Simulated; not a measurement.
This script for a nudged elastic band for an internal rotation of AlH6P, SMILES [AlH3-][PH3+] with the DFT code, driven from Python holds a mistake.

`run_neb.py`:
```python
# -*- coding: utf-8 -*-
"""Path and barrier for turning a threefold group of AlH6P."""

from dataclasses import dataclass
import warnings

import dft
import numpy as np


@dataclass
class Settings:
    basis: str = "def2-SVP"
    xc: str = "B3LYP"


opts = Settings()


def main():
    warnings.simplefilter("ignore", dft.DeckWarning)

    geometry_ang = [
        ("Al", (-0.3335, 0.0898, -1.0376)),
        ("P", (0.3787, -0.1559, 1.0856)),
        ("H", (0.4077, -0.8091, -2.0532)),
        ("H", (-1.8579, -0.2335, -1.1175)),
        ("H", (-0.1847, 1.6524, -1.4996)),
        ("H", (0.8672, 1.0891, 1.5778)),
        ("H", (1.4471, -1.102, 1.0917)),
        ("H", (-0.6325, -0.5879, 1.8969)),
    ]
    alh6p = dft.Crystal.molecule()
    for symbol, xyz in geometry_ang:
        alh6p = alh6p.atom(symbol, xyz)

    setup = (
        alh6p.calculation()
        .basis(gaussian=opts.basis)
        .functional(opts.xc)
    )
    symbols = [site.symbol for site in alh6p.cartesian_sites]
    start = np.array([site.position_ang for site in alh6p.cartesian_sites], dtype=float)
    report = setup.relax(force_tolerance=0.005, max_steps=30).report
    end = np.array(report["positions_ang"])

    # the end point is the same minimum with the three like atoms permuted
    first, second, third = [2, 3, 4]
    turned = end.copy()
    turned[[first, second, third]] = end[[second, third, first]]
    listed = lambda xyz: [{"symbol": s, "position_ang": p.tolist()} for s, p in zip(symbols, xyz)]
    deck = setup.input().to_dict()
    deck["crystal"]["atoms"] = listed(end)
    deck["neb"] = {"final_atoms": listed(turned), "images": 5, "initial_path": "idpp", "f_tol": 0.03, "max_iterations": 40}
    rounds = []
    band = dft.Session.from_dict(deck).plan().execute(on_event=lambda e: rounds.append(e["data"]) if e["event"] == "neb_iteration" else None)
    for each in rounds:
        print(f"round {each['iteration']:2d}  largest band force {each['band_force_max_ev_ang']:.4f} eV/A")
    images = rounds[-1]["images"]
    for image in images:
        print(f"s = {image['path_coordinate_ang']:6.3f} A   {23.060548 * (image['lagrangian_ev'] - images[0]['lagrangian_ev']):8.3f} kcal/mol")


if __name__ == "__main__":
    main()
```

```console
$ python run_neb.py
Traceback (most recent call last):
  File "run_neb.py", line 65, in <module>
    main()
    ~~~~^^
  File "run_neb.py", line 44, in main
    report = setup.relax(force_tolerance=0.005, max_steps=30).report
             ^^^^^^^^^^^^^^^^^^^^^^^^^^^^^^^^^^^^^^^^^^^^^^^^^^^^^^^
AttributeError: 'Calculation' object has no attribute 'report'
```

What is wrong, and how is it mended?

The fault: the calculation is never run. The cap on steps that the faulty run carried goes too. The correction:

```diff
--- before
+++ after
@@ -43,3 +43,3 @@
     start = np.array([site.position_ang for site in alh6p.cartesian_sites], dtype=float)
-    report = setup.relax(force_tolerance=0.005, max_steps=30).report
+    report = setup.relax(force_tolerance=0.005).run().report
     end = np.array(report["positions_ang"])
```

The mended script runs so:

Output of `python run_neb.py`:
```text
round  1  largest band force 0.4237 eV/A
round  2  largest band force 0.0863 eV/A
round  3  largest band force 0.0126 eV/A
s =  0.000 A      0.000 kcal/mol
s =  0.603 A      0.146 kcal/mol
s =  1.206 A      0.573 kcal/mol
s =  1.809 A      0.831 kcal/mol
s =  2.386 A      0.685 kcal/mol
s =  2.963 A      0.281 kcal/mol
s =  3.540 A     -0.000 kcal/mol
```

Notes:
- The energies are electronic: no zero-point or thermal terms, and the basis set is short of its limit.
- b3lyp holds the VWN-RPA fit, as in Gaussian; the form of ORCA and Turbomole is b3lyp5.
- Hardware and time: 90 s on 1 thread of AMD EPYC 7B13 (Zen 3), with other jobs on the host, peak memory 0.21 GiB.
